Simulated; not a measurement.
A first try at vertical spin-state energies of C5H4, SMILES [C]1C=CC=C1, using the Python package of the program (0.2.0).

The script, `spin_c5h4.py`:
```python
"""Gap between spin states of C5H4 at one geometry."""

from dataclasses import dataclass

import dft as az


@dataclass(frozen=True)
class RunConfig:
    functional: str = "CAM-B3LYP"


opts = RunConfig()


def main() -> None:
    c5h4 = (
        az.Crystal.molecule()
        .atom("C", (0.7498, -1.2994, 0.3012))
        .atom("C", (-0.7171, -1.0614, 0.1574))
        .atom("C", (-0.9582, 0.2114, -0.1048))
        .atom("C", (0.3019, 0.926, -0.1589))
        .atom("C", (1.2865, 0.0747, 0.0713))
        .atom("H", (-1.4826, -1.8197, 0.253))
        .atom("H", (-1.9398, 0.6414, -0.2533))
        .atom("H", (0.4256, 1.9827, -0.3549))
        .atom("H", (2.3339, 0.3444, 0.089))
    )

    model = c5h4.calculation().functional(opts.functional)
    found = {}
    for unpaired in [0, 2, 4]:
        data = model.spin("collinear", total=unpaired).run().report
        s = unpaired / 2
        found[unpaired] = data["free_energy_ev"]
        print(f"2S+1 = {unpaired + 1}: E = {found[unpaired]:.5f} eV, <S^2> = {abs(data['mean_field']['state']['spin_squared']):.3f} (pure state {s * (s + 1):.2f})")
    lowest = min(found, key=found.get)
    for unpaired, e in found.items():
        print(f"multiplicity {unpaired + 1}: {(e - found[lowest]):.3f} eV above the lowest")


if __name__ == "__main__":
    main()
```

Output of `python spin_c5h4.py`:
```text
Traceback (most recent call last):
  File "spin_c5h4.py", line 43, in <module>
    main()
    ~~~~^^
  File "spin_c5h4.py", line 33, in main
    data = model.spin("collinear", total=unpaired).run().report
           ~~~~~~~~~~~~~~~~~~~~~~~~~~~~~~~~~~~~~~~~~~~^^
  ...
dft.RefusalError: crystal.periodic: [false, false, false] — plane waves serve no molecule in free space; run it in a periodic box (the manual's SCF settings, § Molecules in a box). Leave crystal.periodic out and type crystal.lattice, kpoints, scf.occupations.method, an open shell's moments and, for an ion, output.charged_corrections. Or set basis.gaussian
```
(Library frames cut from the traceback.)

Why does it end like this?

The fault: no basis is stated. The change:

```diff
--- before
+++ after
@@ -9,2 +9,3 @@
 class RunConfig:
+    basis: str = "def2-TZVP"
     functional: str = "CAM-B3LYP"
@@ -29,3 +30,3 @@
 
-    model = c5h4.calculation().functional(opts.functional)
+    model = c5h4.calculation().basis(gaussian=opts.basis).functional(opts.functional)
     found = {}
```

With that change:

Running `python spin_c5h4.py` prints:
```text
2S+1 = 1: E = -5243.71686 eV, <S^2> = 0.819 (pure state 0.00)
2S+1 = 3: E = -5244.04125 eV, <S^2> = 2.023 (pure state 2.00)
2S+1 = 5: E = -5239.12810 eV, <S^2> = 6.010 (pure state 6.00)
multiplicity 1: 0.324 eV above the lowest
multiplicity 3: 0.000 eV above the lowest
multiplicity 5: 4.913 eV above the lowest
```

Reading the output:
- Total energies depend on the basis set; only differences at equal settings carry meaning.
- The geometry is a force-field or estimated start, not a minimum of this method, and the basis set is short of its limit. All parts are taken at fixed geometry, without zero-point energy.
- The expectation value of S² is noticeably off S(S+1) in at least one run, so that state is spin-contaminated.
- Wall time of the script: 96 s on 1 thread of Arm Neoverse V1, on a shared host, peak memory 0.73 GiB.
